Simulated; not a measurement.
C4H5F can be A, `C=C=CCF`, or B, `C#CCCF`.

Gas-phase electronic energies from the program, PBE0-D4/def2-TZVP geometries. CBS: MP2 limit from def2 TZ/QZ plus the TZ coupled-cluster correction, frozen cores. DFT in def2-TZVPP. B3LYP here is the variant with VWN-RPA as its local correlation; programs differ in this. One conformer a species, not always the lowest.

Which isomer does CCSD(T)/CBS put lower? Give the gap. (Estimate.)

The calculation gave: A, by 1.9 kJ/mol. So small a gap doesn't settle the order.

Give E(B) − E(A) in kJ/mol with ωB97M-V, r2SCAN-D4, B2PLYP, LDA (SPW92), CCSD/def2-TZVPP, MP2/def2-TZVPP, B3LYP. (Best estimate.)

The program gave: ωB97M-V 9.7, r2SCAN-D4 21.0, B2PLYP 7.3, LDA (SPW92) 26.0, CCSD/def2-TZVPP 1.2, MP2/def2-TZVPP -9.9, B3LYP 19.7. The order is the other way round with MP2/def2-TZVPP.

Does the order hold for the free energy at 298.15 K (harmonic terms from PBE0-D4)? (An estimate is asked.)

Computed: Yes: G(B) − G(A) = +3.8 kJ/mol, for one conformer each.

Largest T1 diagnostic: 0.012.

Leaving LDA and LC-ωPBE aside and taking each functional with its dispersion term where it has one, the values, not all of them listed here, spread over 22.3 kJ/mol, from PBE-QIDH to PBE-D4. From BLYP to BHLYP (50 % exact exchange), in def2-TZVPP and without D4, E(B) − E(A) moves by −13.3 kJ/mol.

Wall-clock times of runs on species here (10 atoms): LC-wPBE/def2-TZVPP single point (2 runs), 1.9 to 2.1 s each; r2SCAN-D4/def2-TZVPP single point (2 runs), 3.5 s each; wB97M-V/def2-TZVPP single point (2 runs), 7.5 to 8 s each; PBE0-D4/def2-TZVP vibrational analysis (2 runs), 1.7 to 1.8 min each. They ran on 4 threads (processor not recorded). The program was a development build.
